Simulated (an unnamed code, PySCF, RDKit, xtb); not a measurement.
# Which structure has the formula BClO?, part 2 of 2

Given the formula BClO and nothing else, which arrangement of the atoms is the most stable in the gas at 298.15 K, and what are its properties?

xtb, the unnamed code and PySCF; isolated molecules. Earlier steps stand in the parts before.

## 14. Electronic excitations (TD-B3LYP/def2-SVPD)

An in-house driver calls PySCF's response routines at TD-B3LYP/def2-SVPD; it has no typed input.

The log of the run:

```text
coarse grid: 3800 points
cycle   1  E = -559.9400355434  dE =  4.221e-01  |g| = 8.492e-01  |ddm| = 2.536e+00
cycle   2  E = -558.8004344831  dE =  1.140e+00  |g| = 2.386e+00  |ddm| = 2.204e+00
cycle   3  E = -560.0926051010  dE = -1.292e+00  |g| = 6.517e-02  |ddm| = 1.675e+00
cycle   4  E = -560.0935938879  dE = -9.888e-04  |g| = 4.389e-02  |ddm| = 1.529e-01
cycle   5  E = -560.0940674217  dE = -4.735e-04  |g| = 1.041e-02  |ddm| = 5.560e-02
cycle   6  E = -560.0940900550  dE = -2.263e-05  |g| = 3.950e-03  |ddm| = 1.631e-02
cycle   7  E = -560.0940941119  dE = -4.057e-06  |g| = 6.443e-04  |ddm| = 4.119e-03
final grid: 34168 points
cycle   8  E = -560.1623673332  dE = -1.116e-05  |g| = 5.012e-03  |ddm| = 2.145e-02
cycle   9  E = -560.1623460414  dE =  2.129e-05  |g| = 1.163e-02  |ddm| = 1.032e-02
cycle  10  E = -560.1623721819  dE = -2.614e-05  |g| = 4.259e-04  |ddm| = 7.762e-03
cycle  11  E = -560.1623722249  dE = -4.297e-08  |g| = 1.491e-04  |ddm| = 6.863e-04
cycle  12  E = -560.1623722298  dE = -4.931e-09  |g| = 5.175e-05  |ddm| = 2.082e-04
cycle  13  E = -560.1623722305  dE = -7.038e-10  |g| = 7.475e-06  |ddm| = 7.601e-05
converged SCF energy = -560.1623722305

Static polarisability (au): isotropic 28.975, principal 23.368 23.368 40.191

Singlet excitations
state   eV       nm        f      main configurations
  1   7.7662    159.6   0.00252   H->L 0.98
  2   7.7662    159.6   0.00252   H-1->L 0.98
  3   7.9658    155.6   0.00000   H-1->L+2 0.49, H->L+1 0.49
  4   8.1475    152.2   0.00000   H->L+2 0.36, H-1->L+1 0.36, H->L+1 0.13
  5   8.1475    152.2   0.00000   H->L+1 0.36, H-1->L+2 0.36, H-1->L+1 0.13
  6   9.6175    128.9   0.10513   H-3->L 0.89
  7   9.6175    128.9   0.10513   H-2->L 0.89
  8   9.6803    128.1   0.00728   H-4->L 0.83

Triplet excitations (Tamm-Dancoff, eV): 6.9700 7.3889 7.3890
```

The roots found:

| excited state | energy (eV) | strength |
| --- | --- | --- |
| 1 | 7.766 | 0.0025 |
| 2 | 7.766 | 0.0025 |
| 3 | 7.966 | 0.0000 |
| 4 | 8.148 | 0.0000 |
| 5 | 8.148 | 0.0000 |
| 6 | 9.617 | 0.1051 |
| 7 | 9.617 | 0.1051 |
| 8 | 9.680 | 0.0073 |

## 15. NMR shieldings (GIAO PBE0/pcSseg-1)

An in-house driver calls PySCF's response routines at GIAO PBE0/pcSseg-1; it has no typed input.

The log of the run:

```text
coarse grid: 3800 points
cycle   1  E = -559.8928276444  dE =  4.262e-01  |g| = 8.235e-01  |ddm| = 1.684e+00
cycle   2  E = -559.0663761025  dE =  8.265e-01  |g| = 2.121e+00  |ddm| = 1.624e+00
cycle   3  E = -560.0315126519  dE = -9.651e-01  |g| = 5.926e-02  |ddm| = 1.285e+00
cycle   4  E = -560.0323568450  dE = -8.442e-04  |g| = 3.497e-02  |ddm| = 8.803e-02
cycle   5  E = -560.0326032271  dE = -2.464e-04  |g| = 8.931e-03  |ddm| = 3.355e-02
cycle   6  E = -560.0326188662  dE = -1.564e-05  |g| = 2.728e-03  |ddm| = 6.625e-03
cycle   7  E = -560.0326205987  dE = -1.733e-06  |g| = 5.088e-04  |ddm| = 2.096e-03
final grid: 34168 points
cycle   8  E = -560.0584506841  dE =  1.863e-06  |g| = 1.226e-02  |ddm| = 1.157e-02
cycle   9  E = -560.0583472974  dE =  1.034e-04  |g| = 2.642e-02  |ddm| = 1.792e-02
cycle  10  E = -560.0584774788  dE = -1.302e-04  |g| = 5.735e-04  |ddm| = 1.280e-02
cycle  11  E = -560.0584775232  dE = -4.436e-08  |g| = 6.311e-05  |ddm| = 3.151e-04
cycle  12  E = -560.0584775237  dE = -5.419e-10  |g| = 3.569e-05  |ddm| = 8.509e-05
cycle  13  E = -560.0584775240  dE = -2.852e-10  |g| = 8.860e-06  |ddm| = 3.465e-05
converged SCF energy = -560.0584775240

GIAO shielding tensors (ppm)
atom      isotropic    diamagn.    paramagn.     s11        s22        s33       span
  0 B       85.226     205.182    -119.956     14.887     14.887    225.906    211.019
  1 Cl     992.746    1147.940    -155.194    913.361    913.362   1151.516    238.154
  2 O       88.289     393.866    -305.577    -73.968    -73.968    412.803    486.771
```

Isotropic shieldings, averaged over atoms that the bond graph makes equivalent (absolute, not shifts):

| atoms | shielding (ppm) |
| --- | --- |
| B1 | 85.2 |
| Cl2 | 992.7 |
| O3 | 88.3 |

## 16. The cation at the same geometry (PBE0/def2-TZVPD)

The input, input.yaml:

```yaml
crystal:
  periodic: [false, false, false]
  atoms:
    - {symbol: B, position_ang: [0.000000, 0.000000, -0.156908]}
    - {symbol: Cl, position_ang: [0.000000, 0.000000, 1.522897]}
    - {symbol: O, position_ang: [0.000000, 0.000000, -1.365989]}
basis:
  gaussian:
    orbitals: def2-TZVPD
hamiltonian:
  xc: pbe0
magnetization:
  spin_polarized: true
  initial_magnetization: 1
total_charge: 1
```

Command:

```bash
$ dft run input.yaml --threads 1 --pin off --max-ram 2610MiB --events-out events.jsonl --progress --plain --runs-dir runs
```

The log of the run:

```text
Warning: RAYON_NUM_THREADS=1 ignored (pool sized by the plan → 1); use --threads N
[... 2 set-up lines as earlier in the session ...]
  parameter a = 0.25
  parameter kappa = 0.804
  parameter beta = 0.06672455060314922
  exchange = (1 - a)*pbe_x(kappa = kappa, mu = beta*pi^2/3) + a*exact_x
  correlation = pbe_c(beta = beta)
657 factors; their error is unknown
mean field evaluation 1: about -15212.1183 eV, gradient 6.6e1 eV
mean field evaluation 2: about -15024.3956 eV, gradient 1.6e2 eV
mean field evaluation 4: about -15228.1788 eV, gradient 1.8e1 eV
mean field evaluation 8: about -15229.6470 eV, gradient 3.0e-1 eV
mean field evaluation 16: about -15229.6851 eV, gradient 3.1e-4 eV
mean field -15229.68514064 eV, -559.6806058673 hartree, gradient 2.8e-5 eV, S^2 0.769395; 0 other end points of the search recorded, 0 dependent functions left out
reference -15229.68517154 eV, -559.6806070026 hartree; 15, 14 occupied and 108, 109 virtual orbitals, 657 factors
Total energy: -15229.68517154 eV, -559.6806070026 hartree
```

Wall time 1.8 s (1 thread of Intel Xeon 6975P-C (Granite Rapids), shared host).

Difference from the parent: 12.51 eV.

## 17. The anion at the same geometry (PBE0/def2-TZVPD)

The input, input.yaml:

```yaml
basis:
  gaussian:
    orbitals: def2-TZVPD
crystal:
  periodic: [false, false, false]
  atoms:
    - {symbol: B, position_ang: [0.000000, 0.000000, -0.156908]}
    - {symbol: Cl, position_ang: [0.000000, 0.000000, 1.522897]}
    - {symbol: O, position_ang: [0.000000, 0.000000, -1.365989]}
scf:
  lower_state_search: off
magnetization:
  spin_polarized: true
  initial_magnetization: 1
total_charge: -1
hamiltonian:
  xc: {name: PBE0}
```

Command:

```bash
$ dft run input.yaml --threads 1 --pin off --max-ram 2610MiB --events-out events.jsonl --progress --plain --runs-dir runs
```

The log of the run (excerpt; [...] marks lines left out):

```text
Warning: RAYON_NUM_THREADS=1 ignored (pool sized by the plan → 1); use --threads N
[... 2 set-up lines as earlier in the session ...]
[...]
657 factors; their error is unknown
[...]
a density is far from that of the atoms, so the factors are made again for it
800 factors; integrals over basis functions are off by at most 1.3e-3 eV
mean field -15241.78178720 eV, -560.1251494288 hartree, gradient 2.9e-6 eV, S^2 0.750408; 0 other end points of the search recorded, 0 dependent functions left out
reference -15241.78181121 eV, -560.1251503113 hartree; 16, 15 occupied and 107, 108 virtual orbitals, 800 factors
Total energy: -15241.78181121 eV, -560.1251503113 hartree
Checks for a lower state left out: stability, starts, cluster_reference, orbital_swaps, neighbouring_geometries, increment
```

It took 2.1 s on 1 thread of Intel Xeon 6975P-C (Granite Rapids), shared host.

Parent less the species with the added electron: -0.41 eV. The extra electron isn't bound at this geometry, so the number measures the basis, not the molecule.

## 18. The triplet at the same geometry (PBE0/def2-TZVPD)

The input, input.yaml:

```yaml
crystal:
  periodic: [false, false, false]
  atoms:
    - {symbol: B, position_ang: [0.000000, 0.000000, -0.156908]}
    - {symbol: Cl, position_ang: [0.000000, 0.000000, 1.522897]}
    - {symbol: O, position_ang: [0.000000, 0.000000, -1.365989]}
basis:
  gaussian:
    orbitals: def2-TZVPD
magnetization:
  spin_polarized: true
  initial_magnetization: 2
hamiltonian:
  xc: pbe0
```

Command:

```bash
$ dft run input.yaml --threads 1 --pin off --max-ram 2610MiB --events-out events.jsonl --progress --plain --runs-dir runs
```

The log of the run (excerpt; [...] marks lines left out):

```text
Warning: RAYON_NUM_THREADS=1 ignored (pool sized by the plan → 1); use --threads N
[... 7 set-up lines as earlier in the session ...]
657 factors; their error is unknown
mean field evaluation 1: about -15224.8893 eV, gradient 4.6e1 eV
mean field evaluation 2: about -15113.8752 eV, gradient 1.5e2 eV
mean field evaluation 4: about -15234.1716 eV, gradient 1.0e1 eV
mean field evaluation 8: about -15234.6772 eV, gradient 7.2e-1 eV
mean field evaluation 16: about -15234.7192 eV, gradient 4.5e-4 eV
mean field evaluation 32: about -15224.8893 eV, gradient 4.6e1 eV
mean field -15235.11550639 eV, -559.8801681276 hartree, gradient 1.8e-5 eV, S^2 2.006879; 4 other end points of the search recorded, 0 dependent functions left out
reference -15235.11554653 eV, -559.8801696028 hartree; 16, 14 occupied and 107, 109 virtual orbitals, 657 factors
Total energy: -15235.11554653 eV, -559.8801696028 hartree
```

Wall time 8.1 s (1 thread of Intel Xeon 6975P-C (Granite Rapids), shared host).

It lies 7.08 eV above the singlet.

## 19. Stability of the closed-shell solution (PBE0/def2-SVP)

The input, input.py:

```python
from pyscf import gto, dft

system = gto.M(
    atom='''
B    0.000000   0.000000  -0.156908
Cl   0.000000   0.000000   1.522897
O    0.000000   0.000000  -1.365989
''',
    basis='def2-svp',
    max_memory=1860,
    verbose=3,
    spin=0,
)

mf = dft.RKS(system)
mf.xc = 'pbe0'
mf = mf.density_fit(auxbasis='def2-universal-jkfit')
mf.grids.level = 3
mf.max_cycle = 100
mf.kernel()
if not mf.converged:
    mf = mf.newton().run(mf.mo_coeff, mf.mo_occ)

e_final = mf.e_tot
print('E = %.10f Eh' % e_final)
mo_i, mo_e, stable_i, stable_e = mf.stability(internal=True, external=True, return_status=True)
print('stable: internal', stable_i, 'external', stable_e)
```

Command:

```bash
$ OMP_NUM_THREADS=1 python input.py
```

The log of the run:

```text
converged SCF energy = -559.865739363465
E = -559.8657393635 Eh
<class 'pyscf.df.df_jk.DFRKS'> wavefunction is stable in the internal stability analysis
<class 'pyscf.df.df_jk.DFRKS'> wavefunction is stable in the real -> complex stability analysis
<class 'pyscf.df.df_jk.DFRKS'> wavefunction is stable in the RHF/RKS -> UHF/UKS stability analysis
stable: internal True external True
```

## 20. Summary of results

What follows sums up all 2 parts.

| quantity | value |
| --- | --- |
| lowest structure found | O=BCl, singlet, C∞v |
| next finalist | O=BCl, triplet, 99.4 kcal/mol higher in G |
| share at equilibrium, among the finalists | 100.0 % |
| funnel | 3 starts, 2 minima at GFN2-xTB, 4 screening runs, 3 relaxed, 2 ranked |
| harmonic wavenumbers, lowest and highest (r2SCAN-D4/def2-TZVP) | 415 and 2008 cm⁻¹ |
| rotational constants, same geometry | 0.173 cm⁻¹ |
| dipole moment (PBE0/def2-TZVPD) | 2.82 D |
| HOMO energy (PBE0/def2-TZVPD) | -9.96 eV |
| LUMO energy (PBE0/def2-TZVPD) | -0.61 eV |
| HOMO–LUMO gap (PBE0/def2-TZVPD) | 9.35 eV |
| lowest excitation (TD-B3LYP/def2-SVPD) | 7.77 eV (f = 0.003) |
| lowest triplet excitation, same level, Tamm-Dancoff | 6.97 eV |
| vertical ionisation energy | 12.51 eV |
| vertical electron affinity | -0.41 eV (unbound: the value depends on the basis) |
| vertical triplet less singlet | +7.08 eV |

In words: The lowest structure found is `O=BCl`. Among the finalists first place is clear (99.4 kcal/mol); structures outside the list aren't covered. r2SCAN-D4/def2-TZVP, HF/def2-TZVPP and MP2/def2-TZVPP already put its bonding pattern lowest among the structures in one piece. Lowest found is not proven lowest: the search is finite, and each finalist counts with one conformer.
